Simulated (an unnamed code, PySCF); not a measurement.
Lewis adducts of Ga(H)3. Gas-phase values, no solvent. One relaxed conformer stands for each flexible species; it need not be the lowest. Strings in code marks are SMILES.

Quantity: electronic binding energy of the ligand (relaxed singlet parts, no counterpoise or zero-point term), in kcal/mol.

Level 1: PBE0-D3(BJ)/def2-TZVP // PBE0-D3(BJ)/def2-SVP (PySCF)
Level 2: ωB97X-D3(BJ)/def2-TZVP // PBE0-D3(BJ)/def2-SVP (PySCF)
Level 3: frozen-core MP2/cc-pVTZ // PBE0-D3(BJ)/def2-SVP (unnamed code)
Level 4: HF/cc-pVTZ // PBE0-D3(BJ)/def2-SVP (unnamed code)

| species | level 2 | level 3 | level 4 |
|---|---|---|---|
| N(CH3)3: [Ga(H)3(N(CH3)3)] | 31.5 | 33.9 | 19.8 |
| H2S: [Ga(H)3(H2S)] | 14.4 | 12.0 | 5.26 |
| H2O: [Ga(H)3(H2O)] | 15.8 | 17.3 | 11.9 |

**Question.** What does level 1 give for each?

**Answer.** 
- N(CH3)3: [Ga(H)3(N(CH3)3)]: 28.4
- H2S: [Ga(H)3(H2S)]: 13.1
- H2O: [Ga(H)3(H2O)]: 15.3
